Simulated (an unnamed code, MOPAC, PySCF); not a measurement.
Noncovalent pair: HF (SMILES F) (first 2 atoms) with HF (SMILES F); geometry from B3LYP-D3(BJ)/def2-TZVP, rigid monomers moved along the line of their centres of mass till F1···H4 is 1.62 Å.
(charge 0, multiplicity 1):
```tsv
atom	x (Å)	y (Å)	z (Å)
F	-0.0019	-0.0457	0.2412
H	-0.5306	-0.7020	-0.1468
F	-0.1350	-0.3196	2.7580
H	0.0102	-0.0978	1.8647
```

Counterpoise-corrected where a basis set is named; no monomer relaxation. Rows marked so take none.

Cores are frozen in the correlated methods. CBS(a, b) extrapolates the correlation energy as X⁻³ and adds the Hartree–Fock energy of set b. Rows in 3-21G, 6-311+G**, 6-31G* carry no dispersion term and start afresh at each structure (6-31G* with six Cartesian d functions). The state reached by AM1, PM3, PM7 isn't checked; PM7 holds dispersion and hydrogen-bond terms.

Codes used: unnamed code (Gaussian basis) for Hartree–Fock, density functionals and correlated methods; MOPAC for AM1, PM3, PM7 (differences of heats of formation); PySCF for 3-21G rows, 6-311+G** rows, 6-31G* rows, the dispersion terms. Each number belongs to the level named beside it.

Other levels give for the interaction energy: PBE/def2-TZVPPD -170.9; B3LYP/def2-TZVPPD -161.2; B3LYP-D3(BJ)/def2-TZVPPD -178.7; wB97M-V/def2-TZVPPD -171.2; CCSD(T)/CBS(aug-cc-pVTZ, aug-cc-pVQZ) -172.0 meV.

**Question.** What do these common cheap choices give for the same quantity: AM1, PM3, PM7, HF/6-31G*, HF/6-31G* (no counterpoise), BP86/6-31G* (no counterpoise), B3LYP/3-21G (no counterpoise), B3LYP/6-311+G** (no counterpoise)?

**Answer.** AM1 49.8; PM3 -158.5; PM7 485.5; HF/6-31G* -147.5; HF/6-31G* (no counterpoise) -228.7; BP86/6-31G* (no counterpoise) -312.6; B3LYP/3-21G (no counterpoise) -643.7; B3LYP/6-311+G** (no counterpoise) -183.1 meV. They span -643.7 to 485.5 meV.

The unnamed code is a quantum-chemistry and plane-wave program.
